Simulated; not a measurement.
Breaking the Al1–H2 bond in AlH (multiplicity 1 held). Energies count from the point at 1.662 Å.


Restricted levels (R-, RO-) in cc, def2 and unpolarised 6-31G sets keep to the state of the molecule at rest. Unrestricted levels (U-) break spin symmetry where that is lower. Full CI gives the lowest state of the spin. Curves can end on different states.

Frozen-core correlation.

Programs: an electronic-structure code (Gaussian orbitals).

The comparison value is 72.24 kcal/mol (FCI/cc-pV(T+d)Z). Full CI is exact for the correlated electrons in its own basis alone.

Order these levels by the size of their error in the energy at R = 6.648 Å, against full CI in the same basis, smallest first: R-CCSDT(Q)/cc-pV(T+d)Z, R-HF/cc-pV(T+d)Z, U-MP2/cc-pV(T+d)Z, U-HF/cc-pV(T+d)Z, R-CCSD/cc-pV(T+d)Z. Give each level's value less the comparison value.

R-CCSDT(Q)/cc-pV(T+d)Z (-1.17 kcal/mol), U-MP2/cc-pV(T+d)Z (-5.88 kcal/mol), R-CCSD/cc-pV(T+d)Z (7.07 kcal/mol), U-HF/cc-pV(T+d)Z (-19.57 kcal/mol), R-HF/cc-pV(T+d)Z (62.63 kcal/mol)

R-CCSD ends too high at this distance because coupled cluster on a closed-shell reference fails once the bond is broken; the excess is a failure of the method, not part of the bond's true energy.

Doubts at one or more of the structures used: a restricted determinant that unrestricted orbitals would lower (R-CCSDT(Q)/cc-pV(T+d)Z, R-HF/cc-pV(T+d)Z, R-CCSD/cc-pV(T+d)Z); other coupled-cluster roots lie near (R-CCSDT(Q)/cc-pV(T+d)Z, R-CCSD/cc-pV(T+d)Z); T1 above 0.05 (R-CCSDT(Q)/cc-pV(T+d)Z, R-CCSD/cc-pV(T+d)Z); a spin-contaminated determinant (U-MP2/cc-pV(T+d)Z, U-HF/cc-pV(T+d)Z).

The program is a quantum-chemistry and plane-wave code.
